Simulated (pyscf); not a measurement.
H₃C–TeH + H₂Se → H₃C–Te–SeH + H₂ (four-centre exchange; singlet surface; H–Te, H–Se broken, Se–Te, H–H formed). Optimised with ωB97X-D3(BJ)/def2-SVP in PySCF. Energies in eV from the separated reactants.

```json
[
 {"level": "ωB97X-D3(BJ)/def2-TZVP", "barrier": "2.36", "reaction energy": "-0.49"},
 {"level": "r²SCAN/def2-TZVP", "barrier": "2.10", "reaction energy": "-0.31"},
 {"level": "B3LYP-D3(BJ)/def2-TZVP", "barrier": "(withheld)", "reaction energy": "-0.33"},
 {"level": "PBE0-D3(BJ)/def2-TZVP", "barrier": "2.14", "reaction energy": "-0.30"},
 {"level": "ωB97M-D3(BJ)/def2-TZVP", "barrier": "(withheld)", "reaction energy": "(withheld)"},
 {"level": "HF/def2-TZVP", "barrier": "3.43", "reaction energy": "-0.03"}
]
```

Task: Complete the blanks.

Result: 
- B3LYP-D3(BJ)/def2-TZVP, barrier: 2.16
- ωB97M-D3(BJ)/def2-TZVP, barrier: 2.52
- ωB97M-D3(BJ)/def2-TZVP, reaction energy: -0.19

The functionals in the table span 0.42 eV in this barrier, from r²SCAN to ωB97M-D3(BJ)/def2-TZVP. From the product side, H₃C–Te• + SeH• + H₂ lies, by one bond made or cut, 0.47 eV under this saddle at ωB97M-D3(BJ)/def2-TZVP. This is the saddle that the search found; another between the same sides may lie lower. Elements up to Kr have no core potential and no relativistic terms here. Elements past Kr carry the def2 core potentials, without spin-orbit coupling.
